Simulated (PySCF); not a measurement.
**C3H8N: g tensor and hyperfine couplings**

Species: C3H8N (doublet state).
Geometry (GFN2-xTB, Å), atoms numbered from 1 in this order:
```
atom  x, y, z in Å
C1    -1.452    0.222    0.133
C2    -0.300   -0.798    0.004
C3     0.924   -0.210   -0.587
N4     1.866    0.429    0.219
H5    -1.725    0.606   -0.847
H6    -2.326   -0.246    0.581
H7    -1.150    1.060    0.758
H8    -0.645   -1.628   -0.617
H9    -0.074   -1.191    0.999
H10    1.022   -0.079   -1.648
H11    2.310    1.242   -0.188
H12    1.552    0.592    1.166
```

The hyperfine couplings belong to this conformer and change with its torsions.

Identity: `CC[CH]N` [radical].

Method: PySCF, UKS B3LYP, pcH-1 on C H N, non-relativistic, mean-field spin-orbit, GIAO. One conformer (not necessarily the lowest) at the GFN2-xTB geometry, without solvent, vibrations or thermal averaging. The geometry wasn't refined by DFT: couplings that depend on bond lengths, twists or pyramidal angles can differ widely from those at the functional's own minimum. Stability of the SCF solution: not tested.

```
g1, g2, g3                      : 2.00208, 2.00276, 2.00326
g_iso                           : 2.00270
Form of g                       : rhombic: the two nearest values differ by 43 % of g3 − g1
⟨S²⟩                            : 0.7537 (exact 0.7500)
α and β electrons               : 17, 16
HOMO–LUMO gap, α and β orbitals : 4.60, 7.67 eV
Basis functions                 : 180
```

Hyperfine couplings atom by atom, in 10⁻⁴ cm⁻¹; T1 to T3 are the principal values of the dipolar part; ρ(0) is the spin density at the nucleus (1 × 10⁻⁴ cm⁻¹ = 2.998 MHz):

```csv
atom,isotope,a_iso,T1,T2,T3,Mulliken spin population,ρ(0) (bohr⁻³)
C1,13C,28.5,-1.7,-1.6,3.3,0.04,0.0759
C2,13C,-8.6,-0.5,-0.3,0.9,-0.06,-0.0230
C3,13C,33.7,-24.5,-24.3,48.8,0.87,0.0899
N4,14N,11.2,-3.6,-3.3,6.9,0.15,0.1037
H5,1H,-0.7,-1.7,-0.7,2.3,0.00,-0.0005
H6,1H,4.3,-1.1,-0.6,1.7,0.01,0.0029
H7,1H,-1.3,-1.5,-0.6,2.0,-0.01,-0.0009
H8,1H,8.7,-1.8,-1.3,3.2,0.01,0.0058
H9,1H,9.3,-1.6,-1.4,3.0,0.02,0.0062
H10,1H,-19.0,-11.8,0.1,11.7,-0.04,-0.0127
H11,1H,9.5,-3.8,-2.1,5.8,0.01,0.0064
H12,1H,2.4,-3.8,-2.0,5.7,0.00,0.0016
```

The largest Mulliken spin populations are on C3 (+0.87), N4 (+0.15) and C2 (-0.06). The angles at C3 add up to 358.8°, so it is planar; its axial dipolar tensor and the negative coupling of its proton fit spin in a p orbital normal to that plane.

Axes: g2 points within 7° of the C3–N4 bond.

Under fast tumbling the dipolar parts average out, and these isotropic splittings remain: 1 × 1H (H10, I = 1/2, 2 lines) with 2.03 mT, 1 × 14N (N4, I = 1, 3 lines) with 1.20 mT, 2 × 1H (H8/H9, I = 1/2, 3 lines) with 0.96 mT, 2 × 1H (H11/H12, I = 1/2, 3 lines) with 0.64 mT and 3 × 1H (H5/H6/H7, I = 1/2, 4 lines) with 0.08 mT.

Nuclei that the bonding pattern makes equivalent are averaged, as if the motion that swaps them (rotation, inversion, ring flip) were fast. The three 1H nuclei of mean +2.2 MHz run from -4.0 to 12.9 MHz in the frozen geometry. The 1H value of +17.9 MHz is a mean of couplings from 7.2 to 28.6 MHz in this one geometry, not an average over conformers.

The 13C coupling of C3 (101.0 MHz) shows only in satellite lines or after enrichment, since that isotope makes up about 1.07 % of natural carbon.

β density exceeds α density at some nuclei, such as C2 (-0.0230) and H10 (-0.0127), spin density in bohr⁻³. In a single determinant that takes different orbitals for the two spins, that is spin polarisation.

Timing: the PySCF run behind this (12 atoms in its input) took 16 s of wall time on one thread (processor not recorded).
